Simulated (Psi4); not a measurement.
**AlNH6 (SMILES [H][Al]([H])([H])<-[NH3]): RASSCF(8,8)/3-21G (ex level 2, nat orbs yes)**

What is the energy difference between two shapes of AlNH6 at RASSCF(8,8)/3-21G (ex level 2, nat orbs yes)? 

The results are computed with Psi4 1.11.

2 further runs of the same task are left out: 2 set aside as unsound or not needed.

## (1) The structure to begin with

AlNH6: 8 atoms, total charge 0, spin state singlet. As SMILES, `[H][Al]([H])([H])<-[NH3]`. The shape comes from GFN2-xTB, which is rough for such elements, and wasn't checked as a minimum.

Bond lengths: Al1–N2 2.053 Å, N2–H3 1.017 Å, N2–H4 1.018 Å, N2–H5 1.018 Å, Al1–H6 1.570 Å, Al1–H7 1.570 Å, Al1–H8 1.571 Å. Some angles: Al1–N2–H3 110.9°, Al1–N2–H4 110.3°, Al1–N2–H5 110.8°, N2–Al1–H6 97.7°, N2–Al1–H7 97.7°, N2–Al1–H8 97.9°, H3–N2–H4 108.2°, H3–N2–H5 108.3°, H4–N2–H5 108.2°, H6–Al1–H7 118.1°.

## (2) The energy at RASSCF(8,8)/3-21G (ex level 2, nat orbs yes)

Contents of calc.inp:

```
memory 1.6 GB

molecule system {
  Al    -0.003210     0.003300    -1.081610
  N      0.001320    -0.005080     0.971240
  H     -0.947740     0.031660     1.336200
  H      0.509990     0.801710     1.326690
  H      0.448970    -0.846490     1.328250
  H      1.552450    -0.025230    -1.294610
  H     -0.753790     1.367490    -1.284780
  H     -0.807980    -1.327350    -1.301380
  symmetry c1
}

set {
  basis               3-21G
  scf_type            pk
  restricted_docc     [9]
  mcscf_type          conv
  mcscf_algorithm     ts
  mcscf_maxiter       40
  ras1                [3]
  ras2                [2]
  ras3                [3]
  ex_level            2
  nat_orbs            true
  mcscf_r_convergence 0.0001
  mcscf_e_convergence 1e-07
}

e, wfn = energy('rasscf', return_wfn=True)
```

Launch:

```
$ psi4 -i calc.inp -o calc.out -n 1
```

calc.out:

```text
[...]
  Running in c1 symmetry.
[...]
  Nuclear repulsion =   62.584948828071589
[...]
  Multiplicity = 1
[...]
  Nalpha       = 13
  Nbeta        = 13
[...]
    Number of basis functions: 34
[...]
   @RHF iter   1:  -298.18007712528436   -7.77432e-01   7.59823e-03 ADIIS/DIIS
[...]
   @RHF iter  10:  -298.22184612348639   -5.68434e-14   9.77180e-10 DIIS
[...]
    Orbital Energies [Eh]
    ---------------------
    Doubly Occupied:
       1A    -57.998402     2A    -15.563952     3A     -4.807520
       4A     -3.111444     5A     -3.111442     6A     -3.110886
       7A     -1.239591     8A     -0.720195     9A     -0.719879
      10A     -0.616965    11A     -0.474891    12A     -0.383411
      13A     -0.383383
[...]
      Warning! Maxstep = 0.67, scaling to 0.50
   @MCSCF  2:   -298.250587638032   -2.4085e-02  4.08e-03  6.07e-07    8    1  TS
[...]
   @MCSCF Final Energy: -298.263094237178962
   ==> Energetics <==
    SCF energy =         -298.221846123486387
    Total MCSCF energy = -298.263094237178962
[...]
 Multipole Moments:
 ------------------------------------------------------------------------------------
     Multipole            Electronic (a.u.)      Nuclear  (a.u.)        Total (a.u.)
 ------------------------------------------------------------------------------------
 L = 1.  Multiply by 2.5417464519 to convert [e a0] to [Debye]
 Dipole X            :         -0.0052013            0.0113634            0.0061620
 Dipole Y            :         -0.0041598           -0.0033348           -0.0074946
 Dipole Z            :         -0.4095071            2.6480960            2.2385889
 Magnitude           :                                                    2.2386099
[...]
```

Run time: 35 s. Hardware: 1 thread of AMD EPYC 7R43 (Zen 3), shared host; peak memory 0.21 GiB.

## (3) The distorted shape at the same level

Contents of calc.dat:

```
memory 1600 MB

molecule system {
  0 1
  Al     0.007146    -0.020571    -1.079453
  N      0.006193    -0.022347     0.982306
  H     -0.944284     0.042774     1.348104
  H      0.507887     0.788052     1.323433
  H      0.460994    -0.813166     1.330435
  H      1.539672    -0.049675    -1.286250
  H     -0.719190     1.431635    -1.266675
  H     -0.826394    -1.372629    -1.310266
  units angstrom
  symmetry c1
}

set globals {
  basis               3-21G
  reference           rhf
  scf_type            pk
  restricted_docc     [9]
  mcscf_type          conv
  mcscf_algorithm     ts
  mcscf_maxiter       40
  ras1                [3]
  ras2                [2]
  ras3                [3]
  ex_level            2
  nat_orbs            true
  mcscf_r_convergence 0.0001
  mcscf_e_convergence 1e-07
}

E, wfn = energy("rasscf", return_wfn=True)
```

Launch:

```
$ psi4 -i calc.dat -o calc.out -n 1
```

calc.out:

```text
[...]
  Running in c1 symmetry.
[...]
  Nuclear repulsion =   62.431360062948620
[...]
  Multiplicity = 1
[...]
  Nalpha       = 13
  Nbeta        = 13
[...]
    Number of basis functions: 34
[...]
   @RHF iter   1:  -298.17914269740999   -7.65482e-01   7.68911e-03 DIIS/ADIIS
[...]
   @RHF iter   9:  -298.22070315265887   -3.80851e-12   9.94054e-09 DIIS
[...]
    Orbital Energies [Eh]
    ---------------------
    Doubly Occupied:
       1A    -58.005126     2A    -15.560347     3A     -4.812846
       4A     -3.117046     5A     -3.116521     6A     -3.116402
       7A     -1.247585     8A     -0.736770     9A     -0.717823
      10A     -0.616508    11A     -0.473571    12A     -0.385301
      13A     -0.379055
[...]
      Warning! Maxstep = 0.62, scaling to 0.50
   @MCSCF  2:   -298.251805982567   -2.6088e-02  4.09e-03  3.94e-07    9    1  TS
[...]
   @MCSCF Final Energy: -298.262756390992990
   ==> Energetics <==
    SCF energy =         -298.220703152658871
    Total MCSCF energy = -298.262756390992990
[...]
 Multipole Moments:
 ------------------------------------------------------------------------------------
     Multipole            Electronic (a.u.)      Nuclear  (a.u.)        Total (a.u.)
 ------------------------------------------------------------------------------------
 L = 1.  Multiply by 2.5417464519 to convert [e a0] to [Debye]
 Dipole X            :          0.0497372           -0.0189100            0.0308272
 Dipole Y            :         -0.1542298            0.1283674           -0.0258624
 Dipole Z            :         -0.4254339            2.6485634            2.2231294
 Magnitude           :                                                    2.2234935
[...]
```

It took 47 s on 1 thread of AMD EPYC 7R43 (Zen 3), shared host; peak memory 0.21 GiB.

## (4) Results

Level: RASSCF(8,8)/3-21G (ex level 2, nat orbs yes).

| quantity | value |
| --- | --- |
| first shape: total energy | -298.26309 Eh |
| first shape: dipole moment (correlated density) | 5.69 D |
| distorted shape: total energy | -298.26276 Eh |
| distorted shape: dipole moment (correlated density) | 5.65 D |
| energy change with the atoms displaced | 0.009 eV |

With the atoms displaced the energy rises by 0.01 eV (0.9 kJ/mol). The first shape isn't relaxed at this level, so the change isn't measured from a minimum.
